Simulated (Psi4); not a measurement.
# CH5OSi (SMILES [CH2][SiH2]O): UHF/def2-SVPD

Aim: the vertical ionisation energy of CH5OSi at UHF/def2-SVPD, from 2 runs. 

The results are computed with Psi4 1.11.

2 further runs of the same task are left out: 2 set aside as unsound or not needed.

## Step 1: The molecule

CH5OSi: 8 atoms, total charge 0, spin state doublet. SMILES: `[CH2][SiH2]O`. The coordinates come from a PBE0-D4/def2-TZVP relaxation. This is one conformer, not always the lowest.

Bond lengths: C1–Si2 1.840 Å, Si2–O3 1.650 Å, C1–H4 1.086 Å, C1–H5 1.087 Å, Si2–H6 1.485 Å, Si2–H7 1.490 Å, O3–H8 0.958 Å. Angles: C1–Si2–O3 112.2°, C1–Si2–H6 111.4°, C1–Si2–H7 108.0°, O3–Si2–H6 104.2°, O3–Si2–H7 111.6°, Si2–C1–H4 122.8°, Si2–C1–H5 122.5°, Si2–O3–H8 117.1°, H6–Si2–H7 109.4°, H4–C1–H5 114.6°.

## Step 2: The energy at UHF/def2-SVPD

Input file ch5osi.xyz:

```xyz
8
CH5OSi
C     -0.861500     0.517800    -0.791400
Si     0.654000    -0.005200     0.111100
O      0.302800    -0.724400     1.554400
H     -0.970800     0.416800    -1.867000
H     -1.703100     0.991500    -0.293300
H      1.495600     1.161100     0.480600
H      1.431000    -0.912300    -0.779800
H     -0.255800    -1.502300     1.529400
```

Input file run.py:

```python
import psi4

psi4.set_memory('1600 MB')
psi4.set_num_threads(1)
psi4.core.set_output_file('psi4.out', False)

with open('ch5osi.xyz') as f:
    atoms = ''.join(f.readlines()[2:])
mol = psi4.geometry('0 2\n' + atoms + 'symmetry c1')

options = {'basis': 'def2-SVPD', 'reference': 'uhf', 'puream': True, 'e_convergence': 1e-09, 'd_convergence': 1e-08, 'scf_type': 'pk', 'maxiter': 100}
psi4.set_options(options)

result, w = psi4.energy('scf', return_wfn=True)
psi4.oeprop(w, 'DIPOLE', 'MAYER_INDICES', 'QUADRUPOLE')
print(f'scf energy: {result:.10f} Eh')
```

The run is started by

```bash
python run.py
```

psi4.out:

```text
[...]
  Running in c1 symmetry.
[...]
  Nuclear repulsion =  108.932753329125006
[...]
  Multiplicity = 2
[...]
  Nalpha       = 17
  Nbeta        = 16
[...]
    Number of basis functions: 107
[...]
   @UHF iter   1:  -404.27779808501037   -8.08378e-01   4.44629e-03 DIIS/ADIIS
[...]
   @UHF iter  14:  -404.40652201011676   -1.06297e-11   6.23760e-09 DIIS
[...]
   @S^2 Observed:                7.602857169E-01
[...]
    Orbital Energies [Eh]
    ---------------------
    Alpha Occupied:
       1A    -68.782314     2A    -20.559848     3A    -11.243332
       4A     -6.144341     5A     -4.256484     6A     -4.255240
       7A     -4.254632     8A     -1.326224     9A     -0.944688
      10A     -0.749342    11A     -0.639674    12A     -0.594237
      13A     -0.559286    14A     -0.546474    15A     -0.482050
      16A     -0.463564    17A     -0.391769
    Alpha Virtual:
      18A      0.085354    19A      0.112142    20A      0.121397
      21A      0.151968    22A      0.163700    23A      0.175843
      24A      0.178990    25A      0.194426    26A      0.216716
[...]
  @UHF Final Energy:  -404.40652201011676
   => Energetics <=
    Nuclear Repulsion Energy =            108.9327533291250063
    One-Electron Energy =                -774.8513898169683216
    Two-Electron Energy =                 261.5121144777265272
    Total Energy =                       -404.4065220101167597
  UHF NO Occupations:
  HONO-2 :   15  A 1.9992416
  HONO-1 :   16  A 1.9964937
[...]
 Multipole Moments:
 ------------------------------------------------------------------------------------
     Multipole            Electronic (a.u.)      Nuclear  (a.u.)        Total (a.u.)
 ------------------------------------------------------------------------------------
 L = 1.  Multiply by 2.5417464519 to convert [e a0] to [Debye]
 Dipole X            :          0.4484521           -0.9760991           -0.5276470
 Dipole Y            :         -0.8242207            0.5558611           -0.2683596
 Dipole Z            :          1.7698116           -2.2169943           -0.4471828
 Magnitude           :                                                    0.7418899
 L = 2.  Multiply by 1.3450342976 to convert [e a0^2] to [Debye ang]
 Quadrupole XX       :        -84.7227295           64.7507776          -19.9719520
 Quadrupole XY       :         19.4686312          -18.7675661            0.7010651
[...]
```

The script printed:

```text
scf energy: -404.4065220101 Eh
```

Wall time 3.9 s (1 thread of Intel Xeon 6975P-C (Granite Rapids), shared host); peak memory 0.43 GiB.

## Step 3: The singlet cation, same level

Input file job.dat:

```
memory 1600 mb

molecule {
  1 1
  C     -0.861500     0.517800    -0.791400
  Si     0.654000    -0.005200     0.111100
  O      0.302800    -0.724400     1.554400
  H     -0.970800     0.416800    -1.867000
  H     -1.703100     0.991500    -0.293300
  H      1.495600     1.161100     0.480600
  H      1.431000    -0.912300    -0.779800
  H     -0.255800    -1.502300     1.529400
  symmetry c1
}

set {
  reference     rhf
  puream        true
  e_convergence 1e-09
  d_convergence 1e-08
  scf_type      pk
}

E, wfn = energy("scf/def2-SVPD", return_wfn=True)
oeprop(wfn, "MULLIKEN_CHARGES", "MAYER_INDICES", "WIBERG_LOWDIN_INDICES", title="SCF")
print_variables()
```

The run is started by

```bash
psi4 -i job.dat -o job.out -n 1
```

job.out:

```text
[...]
  Running in c1 symmetry.
[...]
  Nuclear repulsion =  108.932753329125006
[...]
  Multiplicity = 1
[...]
  Nalpha       = 16
  Nbeta        = 16
[...]
    Number of basis functions: 107
[...]
   @RHF iter   1:  -403.94294571566354   -4.73525e-01   4.41215e-03 ADIIS/DIIS
[...]
   @RHF iter  13:  -404.07455506963373   -1.83604e-11   8.68712e-09 DIIS
[...]
    Orbital Energies [Eh]
    ---------------------
    Doubly Occupied:
       1A    -69.008213     2A    -20.755140     3A    -11.629908
       4A     -6.372809     5A     -4.484700     6A     -4.483582
       7A     -4.482596     8A     -1.517317     9A     -1.228736
      10A     -0.967960    11A     -0.918744    12A     -0.877977
      13A     -0.771179    14A     -0.747211    15A     -0.706256
      16A     -0.662209
[...]
  @RHF Final Energy:  -404.07455506963373
   => Energetics <=
    Nuclear Repulsion Energy =            108.9327533291250063
    One-Electron Energy =                -766.7855399011931468
    Two-Electron Energy =                 253.7782315024343802
    Total Energy =                       -404.0745550696337318
[...]
 Multipole Moments:
 ------------------------------------------------------------------------------------
     Multipole            Electronic (a.u.)      Nuclear  (a.u.)        Total (a.u.)
 ------------------------------------------------------------------------------------
 L = 1.  Multiply by 2.5417464519 to convert [e a0] to [Debye]
 Dipole X            :         -0.7674822           -0.9760991           -1.7435813
 Dipole Y            :          0.0393960            0.5558611            0.5952571
 Dipole Z            :          0.2584175           -2.2169943           -1.9585769
 Magnitude           :                                                    2.6889459
[...]
  Mulliken Charges: (a.u.)
   Center  Symbol    Alpha    Beta     Spin     Total
       1     C     2.93350  2.93350  0.00000  0.13300
       2    SI     6.41238  6.41238  0.00000  1.17523
       3     O     4.39968  4.39968  0.00000 -0.79936
       4     H     0.43252  0.43252  0.00000  0.13496
       5     H     0.43392  0.43392  0.00000  0.13216
       6     H     0.50201  0.50201  0.00000 -0.00402
       7     H     0.51940  0.51940  0.00000 -0.03881
       8     H     0.36658  0.36658  0.00000  0.26684
   Total alpha = 16.00000, Total beta = 16.00000, Total charge =  1.00000
[...]
```

Wall time 2.8 s (1 thread of Intel Xeon 6975P-C (Granite Rapids), shared host); peak memory 0.44 GiB.

## Step 4: Results

Level: UHF/def2-SVPD.

| quantity | value |
| --- | --- |
| doublet CH5OSi: total energy | -404.40652 Eh |
| doublet CH5OSi: dipole moment | 1.89 D |
| doublet CH5OSi: HOMO energy (highest over α and β) | -10.66 eV |
| doublet CH5OSi: LUMO energy (lowest over α and β) | 1.61 eV |
| doublet CH5OSi: ⟨S²⟩ | 0.760 |
| singlet cation: total energy | -404.07456 Eh |
| singlet cation: HOMO energy | -18.02 eV |
| singlet cation: LUMO energy | -7.51 eV |
| singlet cation: HOMO–LUMO gap | 10.51 eV |
| vertical ionisation energy (to the singlet cation) | 9.033 eV |

What this shows: Removing an electron at fixed nuclei costs 9.03 eV (208 kcal/mol). Only the singlet of the ionised species was computed; a triplet could lie lower. Mulliken charges (singlet cation) run from -0.80 on O3 to +1.18 on Si2; in a basis this large or diffuse they mean little.
